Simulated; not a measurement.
Input file:

```yaml
crystal:
  periodic: [false, false, false]
  atoms:
    - {symbol: N, position_ang: [-0.031501, 0.000001, 0.775533]}
    - {symbol: C, position_ang: [0.070814, -0.000001, -0.703585]}
    - {symbol: H, position_ang: [-0.203041, -0.930186, -1.196548]}
    - {symbol: H, position_ang: [-0.203042, 0.930183, -1.196550]}
basis:
  gaussian: {orbitals: cc-pVDZ, fitting: {mean_field: def2-universal-jkfit}, point_charges: [{charge: -0.50, position_ang: [4.068, 0.528, 0.009]}]}
total_charge: 1
magnetization: {spin_polarized: false, initial_magnetization: 4}
correlation: {method: bccd_t, electrons: outside_noble_gas}
```

```sh
$ dft run in.yaml --threads 1 --pin off --events-out ev --progress --plain --max-ram 2393MiB
```

Log:

```
188 factors; integrals over basis functions are off by at most 2.6e-1 eV
mean field evaluation 1: about -2528.9437 eV, gradient 1.4e1 eV
mean field evaluation 2: about -2530.4759 eV, gradient 4.3e0 eV
mean field evaluation 4: about -2530.7560 eV, gradient 9.0e-1 eV
mean field evaluation 8: about -2530.7733 eV, gradient 1.8e-6 eV
mean field evaluation 16: about -2526.8812 eV, gradient 2.1e0 eV
mean field -2530.77328183 eV, -93.0042026874 hartree, gradient 1.8e-6 eV, S^2 6.000000; 0 other end points of the search recorded, 0 dependent functions left out
mean field evaluation 32: about -2530.9078 eV, gradient 3.8e-1 eV
2 core orbitals not correlated: weight in the atoms' cores, before any rotation towards them, 1.000 or more for the frozen orbitals, at most 0.000 for the correlated occupied ones
reference -2530.77328183 eV, -93.0042026874 hartree; 7, 3 occupied and 29, 33 virtual orbitals, 188 factors
second order -4.57588134 eV of doubles, -0.09487627 eV of singles
cycle   1  -5.36316890 eV  change   -6.9e-1 eV  update   5.6e-2
cycle   2  -5.58852082 eV  change   -2.3e-1 eV  update   2.4e-2
cycle   3  -5.61683196 eV  change   -2.8e-2 eV  update   1.3e-2
cycle   4  -5.61187984 eV  change    5.0e-3 eV  update   5.5e-3
cycle   5  -5.61100622 eV  change    8.7e-4 eV  update   2.0e-3
cycle   6  -5.61052586 eV  change    4.8e-4 eV  update   6.3e-4
cycle   7  -5.61055413 eV  change   -2.8e-5 eV  update   2.8e-4
cycle   8  -5.61047623 eV  change    7.8e-5 eV  update   1.0e-4
cycle   9  -5.61047733 eV  change   -1.1e-6 eV  update   3.4e-5
cycle  10  -5.61048307 eV  change   -5.7e-6 eV  update   1.4e-5
cycle  11  -5.61048601 eV  change   -2.9e-6 eV  update   6.0e-6
perturbative correction -0.12555727 eV, -0.0046141446 hartree
Total energy: -2536.50932511 eV, -93.2149983900 hartree
```

Ran on 1 thread of Arm Neoverse V2, shared host: 0.54 s wall, 0.2 GiB peak host memory.
